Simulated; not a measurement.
Input for the program: R-CCSD(T)/aug-cc-pV(T+d)Z on ClF (SMILES FCl) with ghost functions, monomers drawn apart or pushed together. Files ending in .json are basis or fitting sets from the Basis Set Exchange.

Input:
```yaml
crystal:
  periodic: [false, false, false]
  atoms:
    - {symbol: F, position_ang: [0.70387468, -0.92501210, 5.85289607]}
    - {symbol: Cl, position_ang: [0.40051047, -0.51513297, 4.26259533]}
basis:
  gaussian:
    orbitals: aug-cc-pV_T+d_Z.json
    ghost_atoms:
      - {symbol: O, position_ang: [-0.32912048, 0.46415497, 0.02710747]}
      - {symbol: H, position_ang: [-0.71488718, -0.33334068, -0.35451210]}
      - {symbol: H, position_ang: [0.54676287, 0.55023295, -0.36768104]}
magnetization: {spin_polarized: false}
correlation: {method: ccsd_t, electrons: outside_noble_gas}
scf: {lower_state_search: off}
```

It printed:

```
WARN dft: RAYON_NUM_THREADS=2 ignored (pool sized by the plan → 2); use --threads N
Functional definition: HF
these checks for a lower state are left out or cut short: stability, starts, cluster_reference, orbital_swaps, neighbouring_geometries, increment
integrals: 0.70 GiB planned
1156 factors; integrals over basis functions are off by at most 8.4e-4 eV
mean field: 0.45 GiB planned
mean field evaluation 1: about -15207.7948 eV, gradient 2.0e1 eV
mean field evaluation 2: about -15207.7959 eV, gradient 2.0e1 eV
mean field evaluation 4: about -15208.5067 eV, gradient 2.7e0 eV
mean field evaluation 8: about -15208.5187 eV, gradient 3.0e-5 eV
mean field -15208.51866782 eV, -558.9027523381 hartree, gradient 1.9e-6 eV, S^2 0.000000; 0 other end points of the search recorded, 0 dependent functions left out
6 core orbitals not correlated
reference -15208.51866782 eV, -558.9027523381 hartree; 7, 7 occupied and 180, 180 virtual orbitals, 1156 factors
second order -12.53404383 eV of doubles, -0.00000000 eV of singles
coupled cluster: 2.03 GiB planned
cycle   1  -12.59217004 eV  change   -5.8e-2 eV  update   8.2e-2
cycle   2  -12.91142849 eV  change   -3.2e-1 eV  update   2.8e-2
cycle   3  -13.00549204 eV  change   -9.4e-2 eV  update   1.3e-2
cycle   4  -12.99363398 eV  change    1.2e-2 eV  update   2.7e-3
cycle   5  -12.99389487 eV  change   -2.6e-4 eV  update   1.1e-3
cycle   6  -12.99439414 eV  change   -5.0e-4 eV  update   3.4e-4
cycle   7  -12.99424133 eV  change    1.5e-4 eV  update   1.5e-4
cycle   8  -12.99424046 eV  change    8.6e-7 eV  update   4.8e-5
cycle   9  -12.99426274 eV  change   -2.2e-5 eV  update   1.7e-5
cycle  10  -12.99426053 eV  change    2.2e-6 eV  update   5.8e-6
perturbative correction -0.52186714 eV, -0.0191782637 hartree
Total energy: -15222.03479549 eV, -559.3994608684 hartree
Checks for a lower state left out: stability, starts, cluster_reference, orbital_swaps, neighbouring_geometries, increment
```

Self-consistency was reached.

Cost: about 30 core-seconds (a rough figure).
